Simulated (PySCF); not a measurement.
# Mayer bond orders and bond lengths

Compound: C4H5F.
Atom-mapped SMILES: `[F:1][C@H:2]1[CH:3]=[CH:4][CH2:5]1` (hydrogens: H6 on C2; H7 on C3; H8 on C4; H9, H10 on C5)

Geometry (GFN2-xTB, Å), atoms numbered from 1 in this order:
```
atom  x, y, z in Å
F1    -1.7717    0.8482    0.6265
C2    -0.8058    0.4139   -0.2476
C3     0.5722    0.9935   -0.0644
C4     1.1241   -0.1909    0.1836
C5    -0.1704   -0.9552    0.1069
H6    -1.2340    0.4943   -1.2514
H7     0.9290    2.0036   -0.1316
H8     2.1285   -0.5265    0.3628
H9    -0.2400   -1.7220   -0.6632
H10   -0.5230   -1.3542    1.0559
```

Bond orders from the PBE0/pcSseg-1 density (PySCF). Geometry: GFN2-xTB; no solvent, vibrations or thermal averaging.

(1) Where do the orders between heavy atoms depart from those drawn in the SMILES?

(2) Set the Mayer orders of the bonds beside their lengths.

Results:

(1) The largest departure is 0.221, at C3–C4 (drawn double, 1.779).

(2) 
```json
{"bond": "F1–C2", "drawn as": "single", "length (Å)": "1.373", "Mayer order": "0.891"}
{"bond": "C2–C3", "drawn as": "single", "length (Å)": "1.506", "Mayer order": "1.006"}
{"bond": "C3–C4", "drawn as": "double", "length (Å)": "1.330", "Mayer order": "1.779"}
{"bond": "C4–C5", "drawn as": "single", "length (Å)": "1.505", "Mayer order": "1.049"}
{"bond": "C5–C2", "drawn as": "single", "length (Å)": "1.550", "Mayer order": "1.023"}
{"bond": "C2–H6", "drawn as": "single", "length (Å)": "1.094", "Mayer order": "0.937"}
{"bond": "C3–H7", "drawn as": "single", "length (Å)": "1.073", "Mayer order": "1.004"}
{"bond": "C4–H8", "drawn as": "single", "length (Å)": "1.074", "Mayer order": "1.001"}
{"bond": "C5–H9", "drawn as": "single", "length (Å)": "1.089", "Mayer order": "0.935"}
{"bond": "C5–H10", "drawn as": "single", "length (Å)": "1.088", "Mayer order": "0.928"}
```

Bonds between the same two heavy elements. C–C: lowest C2–C3 (1.006, 1.506 Å), highest C3–C4 (1.779, 1.330 Å).

Problem. Sum the orders of all bonds at each heavy atom with more than one neighbour and set the sums beside the valence in the SMILES.

Solution. C2 3.857 (drawn 4), C3 3.789 (drawn 4), C4 3.829 (drawn 4), C5 3.935 (drawn 4). Orders between atoms that aren't bonded are not in these sums.

Mayer orders depend on the basis set.

Run time: the PBE0/pcSseg-1 NMR shielding run behind this (10 atoms in its input) took 16 s of wall time on one thread of Arm Neoverse N1, with a peak memory of 0.5 GiB. The host was shared with other jobs, which can slow a run.
